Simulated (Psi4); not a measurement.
**UCCSD(T)/def2-SVP (sweep point 8) run of C3H3 (cyclopropenyl radical)**

What is the vertical electron affinity of C3H3 (cyclopropenyl radical) at UCCSD(T)/def2-SVP (sweep point 8)? 

The calculation is run with Psi4 1.11.

2 further runs of the same task are left out: 2 set aside as unsound or not needed.

**1. The system as given**

The species is C3H3 (6 atoms), meant as a doublet with charge 0. As SMILES, `[CH]1C=C1`. The shape is that of a GFN2-xTB optimisation.

Bond lengths: C1–C2 1.466 Å, C1–C3 1.467 Å, C2–C3 1.322 Å, C1–H4 1.078 Å, C2–H5 1.063 Å, C3–H6 1.063 Å. Angles: C1–C2–C3 63.2°, C2–C1–C3 53.6°, C1–C3–C2 63.2°, C1–C2–H5 148.2°, C3–C2–H5 148.5°, C2–C1–H4 128.1°, C3–C1–H4 128.1°, C1–C3–H6 148.2°, C2–C3–H6 148.5°.

**2. A single-point energy at UCCSD(T)/def2-SVP (sweep point 8)**

Input file job.in:

```
memory 1.6 GB

molecule m {
  0 2
  C     -1.27762494    -0.99412822    -0.74695205
  C      1.09579549     0.42949695    -0.86245211
  C      0.30333884    -0.25309102     1.40555939
  H     -3.15376393    -0.34810645    -1.20812081
  H      2.45660617     1.39278485    -1.98417464
  H      0.57562947    -0.22697500     3.39614020
  units bohr
  symmetry c1
}

set basis def2-SVP
set reference uhf
set puream true
set scf_type pk
set num_frozen_docc 3
set maxiter 150

energy_value = energy("ccsd(t)")
```

On the command line:

```console
$ psi4 job.in job.out -n 1
```

job.out:

```text
[...]
  Running in c1 symmetry.
[...]
  Nuclear repulsion =   57.963474263152655
[...]
  Multiplicity = 2
[...]
  Nalpha       = 11
  Nbeta        = 10
[...]
    Number of basis functions: 57
[...]
   @UHF iter   1:  -115.06187301395627   -5.03740e-01   4.40586e-03 ADIIS/DIIS
[...]
   @UHF iter  20:  -115.10870303741027   -9.80549e-13   4.96701e-09 DIIS
[...]
   @S^2 Observed:                7.592412364E-01
[...]
    Orbital Energies [Eh]
    ---------------------
    Alpha Occupied:
       1A    -11.265076     2A    -11.263183     3A    -11.253931
       4A     -1.173410     5A     -0.809061     6A     -0.779318
       7A     -0.695822     8A     -0.555904     9A     -0.479621
      10A     -0.455561    11A     -0.289680
    Alpha Virtual:
      12A      0.143375    13A      0.217414    14A      0.217645
      15A      0.237929    16A      0.326015    17A      0.403471
      18A      0.445068    19A      0.447734    20A      0.641256
      21A      0.649389    22A      0.669974    23A      0.706311
      24A      0.765619    25A      0.792749    26A      0.842105
[...]
  @UHF Final Energy:  -115.10870303741027
   => Energetics <=
    Nuclear Repulsion Energy =             57.9634742631526549
    One-Electron Energy =                -268.6266276775448887
    Two-Electron Energy =                  95.5544503769819755
    Total Energy =                       -115.1087030374102653
  UHF NO Occupations:
  HONO-2 :    9  A 1.9982269
  HONO-1 :   10  A 1.9979808
[...]
 Multipole Moments:
 ------------------------------------------------------------------------------------
     Multipole            Electronic (a.u.)      Nuclear  (a.u.)        Total (a.u.)
 ------------------------------------------------------------------------------------
 L = 1.  Multiply by 2.5417464519 to convert [e a0] to [Debye]
 Dipole X            :          0.3435055           -0.1112265            0.2322790
 Dipole Y            :         -0.3175693            0.7484549            0.4308856
 Dipole Z            :          0.0209122            0.1865797            0.2074919
 Magnitude           :                                                    0.5316661
[...]
      * MP2 total energy                      = -115.478892458688037
[...]
      * CCSD total energy                     = -115.505776040964321
[...]
      * CCSD(T) total energy                     = -115.521565051989953
[...]
```

Run time: 13 s. Hardware: 1 thread of Intel Xeon Platinum 8488C (Sapphire Rapids), shared host; peak memory 0.28 GiB.

**3. The singlet anion**

Input file job.in:

```
memory 1600 mb

molecule geom {
  -1 1
  C     -1.27762494    -0.99412822    -0.74695205
  C      1.09579549     0.42949695    -0.86245211
  C      0.30333884    -0.25309102     1.40555939
  H     -3.15376393    -0.34810645    -1.20812081
  H      2.45660617     1.39278485    -1.98417464
  H      0.57562947    -0.22697500     3.39614020
  units bohr
  symmetry c1
}

set {
  puream true
  scf_type pk
  num_frozen_docc 3
}

e, wfn = energy('ccsd(t)/def2-SVP', return_wfn=True)
```

On the command line:

```console
$ psi4 job.in job.out -n 1
```

job.out:

```text
[...]
  Running in c1 symmetry.
[...]
  Nuclear repulsion =   57.963474263152655
[...]
  Multiplicity = 1
[...]
  Nalpha       = 11
  Nbeta        = 11
[...]
    Number of basis functions: 57
[...]
   @RHF iter   1:  -114.84064659081244   -2.82514e-01   8.64284e-03 ADIIS/DIIS
[...]
   @RHF iter  14:  -114.99108208194079   -1.62288e-11   8.61209e-09 DIIS
[...]
    Orbital Energies [Eh]
    ---------------------
    Doubly Occupied:
       1A    -11.002708     2A    -11.000919     3A    -10.903459
       4A     -0.884106     5A     -0.535165     6A     -0.520869
       7A     -0.413889     8A     -0.252981     9A     -0.188732
      10A     -0.161702    11A      0.066266
[...]
  @RHF Final Energy:  -114.99108208194079
   => Energetics <=
    Nuclear Repulsion Energy =             57.9634742631526549
    One-Electron Energy =                -274.3125814383754459
    Two-Electron Energy =                 101.3580250932820093
    Total Energy =                       -114.9910820819407888
[...]
 Multipole Moments:
 ------------------------------------------------------------------------------------
     Multipole            Electronic (a.u.)      Nuclear  (a.u.)        Total (a.u.)
 ------------------------------------------------------------------------------------
 L = 1.  Multiply by 2.5417464519 to convert [e a0] to [Debye]
 Dipole X            :          1.0730383           -0.1112265            0.9618117
 Dipole Y            :          0.3416909            0.7484549            1.0901459
 Dipole Z            :          0.4769129            0.1865797            0.6634925
 Magnitude           :                                                    1.5980370
[...]
      * MP2 total energy                      = -115.395591552025294
[...]
      * CCSD total energy                     = -115.421099753046590
[...]
      * CCSD(T) total energy                  = -115.438692051934112
[...]
```

Wall time 7.8 s (1 thread of Intel Xeon Platinum 8488C (Sapphire Rapids), shared host); peak memory 0.26 GiB.

**4. Outcome**

At UCCSD(T)/def2-SVP (sweep point 8), 3 core orbitals frozen:

```
                                                                quantity          value
                                              doublet C3H3: total energy  -115.52157 Eh
doublet C3H3: HOMO energy (Hartree–Fock orbitals) (highest over α and β)       -7.88 eV
 doublet C3H3: LUMO energy (Hartree–Fock orbitals) (lowest over α and β)        3.90 eV
               doublet C3H3: correlation energy (3 core orbitals frozen)     -412.9 mEh
                                            doublet C3H3: (T) correction     -15.79 mEh
                         doublet C3H3: ⟨S²⟩ of the reference determinant          0.759
                                             doublet C3H3: T1 diagnostic          0.016
                                             singlet anion: total energy  -115.43869 Eh
                      singlet anion: HOMO energy (Hartree–Fock orbitals)        1.80 eV
                      singlet anion: LUMO energy (Hartree–Fock orbitals)       10.57 eV
    singlet anion: HOMO–LUMO gap (to an unbound level, set by the basis)        8.76 eV
              singlet anion: correlation energy (3 core orbitals frozen)     -447.6 mEh
                                           singlet anion: (T) correction     -17.59 mEh
                                            singlet anion: T1 diagnostic          0.011
                       vertical electron affinity (to the singlet anion)      -2.255 eV
```

In words: The anion lies 2.26 eV (52 kcal/mol) above the neutral: the electron isn't bound at this level, and such a value depends on the basis. Without diffuse functions anions come out too high. The triples (doublet C3H3) make up 3.8 % of the correlation energy. The triples (singlet anion) make up 3.9 % of the correlation energy. The HOMO (singlet anion) lies at positive energy, 1.80 eV: the electron is unbound at this level or held by a compact basis; values depend on the basis.
